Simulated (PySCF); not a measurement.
Ionisation energies (eV) were calculated with PySCF 2.14 by LDA, PBE0, UHF, in another order, as differences of total energies without spin-orbit coupling. The measured values are between term centres (NIST).

```csv
species,measured,A,B,C
"Be (cc-pVTZ, non-relativistic)",9.323,8.970,9.023,8.045
"Ar (cc-pV(T+d)Z, non-relativistic)",15.819,15.720,15.995,14.571
"Cu (cc-pVTZ-DK, spin-free X2C)",7.726,7.931,8.560,6.574
"As (cc-pVTZ-PP with ECP10MDF, ECP)",10.008,9.918,9.989,9.424
"Kr (cc-pVTZ-DK, spin-free X2C)",14.222,14.073,14.334,13.051
"Yb⁺ (cc-pVTZ-X2C, spin-free X2C)",12.179,12.152,12.608,11.273
"Pb⁺ (cc-pVTZ-PP with ECP60MDF, ECP)",13.869,13.721,13.904,13.185
"Am (cc-pVTZ-X2C, spin-free X2C)",5.974,5.685,6.084,4.785
```

Q: Which column is which method?

A: A is PBE0 (mean error -0.12 eV); B is LDA (mean error 0.17 eV); C is UHF (mean error -1.03 eV). PBE0, with a quarter of exact exchange, lies close to experiment on average. LDA overbinds the outer electron and comes out highest. Hartree-Fock lacks the correlation of the electron removed and comes out lowest.
